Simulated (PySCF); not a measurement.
Predicted microwave data (PBE0/def2-SVPD in PySCF (dipole) on a GFN2-xTB geometry, gas phase) for one isomer of C3H6O2:

- Rotational constants: A = 14408, B = 2809, C = 2577 MHz
- Dipole components: |μa| = 2.12 D, |μb| = 0.25 D, |μc| = 0.09 D
- Inertial defect: -18.90 u·Å²
- κ: -0.96

Question: Which structure is it? (One computed conformer of each.)
A. `[CH3:1][CH2:2][O:3][CH:4]=[O:5]` with C1–C2–O3–C4 -85°, C2–O3–C4–O5 -1°
B. `[OH:1][CH:2]1[CH2:3][O:4][CH2:5]1` with H–O1–C2–C3 49°
C. `[CH3:1][O:2][CH2:3][CH:4]=[O:5]` with C1–O2–C3–C4 -75°, O2–C3–C4–O5 163°
D. `[CH2:1]1[CH2:2][O:3][CH2:4][O:5]1` with O5–C1–C2–O3 0°, C1–C2–O3–C4 21°, C2–O3–C4–O5 -37°, O3–C4–O5–C1 37°

Answer: C. It is COCC=O, a near-prolate asymmetric top, point group C1. The candidates at the same level (rigid rotor, commonest isotopes):

| SMILES | A (MHz) | B (MHz) | C (MHz) | μa (D) | μb (D) | μc (D) | Δ (u·Å²) | point group | rotor |
| --- | --- | --- | --- | --- | --- | --- | --- | --- | --- |
| OC1COC1 | 10624 | 4621 | 3725 | 0.38 | 0.00 | 0.18 | -21.28 | Cs | asymmetric top |
| C1COCO1 | 7956 | 7570 | 4314 | 0.00 | 1.26 | 0.88 | -13.12 | Cs | asymmetric top |
| COCC=O | 14408 | 2809 | 2577 | 2.12 | 0.25 | 0.09 | -18.90 | C1 | near-prolate asymmetric top |
| CCOC=O | 10312 | 3772 | 3200 | 1.75 | 1.20 | 0.17 | -25.07 | C1 | asymmetric top |

`OC1COC1` has B 64 % too high; `C1COCO1` has B 169 % too high; `CCOC=O` has B 34 % too high. No structure here is proved a minimum.

Time and hardware: 4 timed runs behind this (TDDFT PBE0/def2-SVPD; inputs of 11 atoms) took 10 to 16 s of wall time each, on one thread (processor not recorded).
